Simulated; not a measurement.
Job for the program: R-wB97X-V/def2-TZVPPD on H2O (SMILES O) with ghost functions. Files ending in .json are basis or fitting sets from the Basis Set Exchange.

Input:
```yaml
crystal:
  periodic: [false, false, false]
  atoms:
    - {symbol: O, position_ang: [-0.97527621, -0.18889360, 3.33410794]}
    - {symbol: H, position_ang: [-0.06047313, -0.48330339, 3.40089211]}
    - {symbol: H, position_ang: [-1.41539668, -0.86873935, 2.81233372]}
basis:
  gaussian:
    orbitals: def2-TZVPPD.json
    ghost_atoms:
      - {symbol: C, position_ang: [-0.25341318, 1.63083710, 0.35151952]}
      - {symbol: Ge, position_ang: [0.36107738, -0.22090226, 0.16455308]}
      - {symbol: H, position_ang: [-0.69388115, 1.75868986, 1.33881518]}
      - {symbol: H, position_ang: [-0.99972265, 1.85843719, -0.40893760]}
      - {symbol: H, position_ang: [0.58377618, 2.31873543, 0.23758930]}
      - {symbol: H, position_ang: [1.41222320, -0.56167803, 1.24248981]}
      - {symbol: H, position_ang: [0.99942652, -0.46636205, -1.21691306]}
      - {symbol: H, position_ang: [-0.81507315, -1.20792001, 0.32634282]}
hamiltonian:
  xc: {name: wB97X-V}
scf: {lower_state_search: off}
```

It printed:

```
WARN dft: RAYON_NUM_THREADS=1 ignored (pool sized by the plan → 1); use --threads N
Functional definition: wB97X-V
these checks for a lower state are left out or cut short: stability, starts, cluster_reference, orbital_swaps, neighbouring_geometries, increment
integrals: 0.26 GiB planned
1138 factors; their error is unknown
integrals: 0.29 GiB planned
366 factors; integrals over basis functions are off by at most 3.8e-5 eV
mean field: 1.74 GiB planned
mean field evaluation 1: about -2076.8930 eV, gradient 4.4e1 eV
mean field evaluation 2: about -2076.3822 eV, gradient 4.9e1 eV
mean field evaluation 4: about -2079.9567 eV, gradient 2.8e-1 eV
mean field evaluation 8: about -2079.9598 eV, gradient 2.1e-2 eV
mean field -2079.95979627 eV, -76.4371126655 hartree, gradient 8.6e-6 eV, S^2 0.000000; 0 other end points of the search recorded, 0 dependent functions left out
reference -2079.95979440 eV, -76.4371125968 hartree; 5, 5 occupied and 262, 262 virtual orbitals, 1138 factors
Total energy: -2079.95979440 eV, -76.4371125968 hartree
Checks for a lower state left out: stability, starts, cluster_reference, orbital_swaps, neighbouring_geometries, increment
```

The run converged.

Cost: about 6 core-seconds (a rough figure).
